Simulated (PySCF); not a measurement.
Spectra and structures to be paired. The calculation used TDDFT wB97X-D/def2-SVPD, vertical, gas phase, core orbitals frozen in the response (PySCF 2.14.0, density-fitted response routines). Geometries: PBE0-D3(BJ)/def2-SVP; one conformer of each isolated species. Triplets are in the Tamm–Dancoff approximation.

A. `C[C@@H]1[C@H](F)C12CC2` (C6H9F)
B. `C=O` (CH2O)
C. `C[C@@H]1CC=C[C@@H]1F` (C6H9F)
D. `CC[C@H](F)C1=CC1` (C6H9F)
E. `C=C/C(=C\C)CF` (C6H9F)

Lowest singlet levels (six at most, fewer where fewer were computed) with oscillator strengths:

1. 219 nm (f 0.657); 182 nm (f 0.013); 175 nm (f 0.001); 171 nm (f 0.022); 171 nm (f 0.009); 169 nm (f 0.018); T1 3.23 eV
2. 305 nm (f 0.000); 161 nm (f 0.034); 135 nm (f 0.070); 134 nm (f 0.114); 133 nm (f 0.000); 127 nm (f 0.108); T1 3.47 eV
3. 193 nm (f 0.142); 182 nm (f 0.004); 171 nm (f 0.001); 162 nm (f 0.023); 160 nm (f 0.002); 156 nm (f 0.002); T1 4.25 eV
4. 179 nm (f 0.205); 167 nm (f 0.017); 158 nm (f 0.003); 151 nm (f 0.048); 148 nm (f 0.001); 148 nm (f 0.018); T1 4.37 eV
5. 162 nm (f 0.001); 155 nm (f 0.011); 149 nm (f 0.006); 146 nm (f 0.004); 143 nm (f 0.018); 143 nm (f 0.005); T1 7.45 eV

Question: Which spectrum belongs to which structure?

Answer: 1 = E, 2 = B, 3 = D, 4 = C, 5 = A.
- A: S1 at 7.68 eV, HOMO→LUMO (82%); Löwdin shares by element: HOMO carbon 56% or more, fluorine 12% (atoms not listed hold the other 32%); LUMO carbon 43% or more (atoms not listed hold the other 57%); HOMO -9.54 and LUMO 2.34 eV.
- B: S1 at 4.07 eV, HOMO→LUMO (99%); S1 has the pattern of n→π* at C=O; HOMO -9.84 and LUMO 0.60 eV; point group C2v, 2 of its 6 listed states under f = 0.0005.
- C: S1 at 6.94 eV, HOMO→LUMO (94%); Löwdin shares by element: HOMO carbon 78% or more (atoms not listed hold the other 22%); LUMO carbon 76% or more (atoms not listed hold the other 24%); HOMO -9.25 and LUMO 1.82 eV.
- D: S1 at 6.41 eV, HOMO→LUMO (89%); Löwdin shares by element: HOMO carbon 74% or more, hydrogen 7% or more (atoms not listed hold the other 19%); LUMO carbon 63% or more, hydrogen 6% or more (atoms not listed hold the other 31%); HOMO -8.96 and LUMO 1.83 eV.
- E: S1 at 5.65 eV, HOMO→LUMO (98%); Löwdin shares by element: HOMO carbon 80% or more (atoms not listed hold the other 20%); LUMO carbon 78% or more (atoms not listed hold the other 22%); HOMO -8.40 and LUMO 0.80 eV.

Time and hardware: 5 timed runs behind this (TDDFT wB97X-D/def2-SVPD; inputs of 4 to 16 atoms) took 2.6 s to 6.6 min of wall time each (median 1.8 min), on one thread of Arm Neoverse N1 or Arm Neoverse V2 (where recorded). Some hosts were shared with other jobs, which can slow a run.
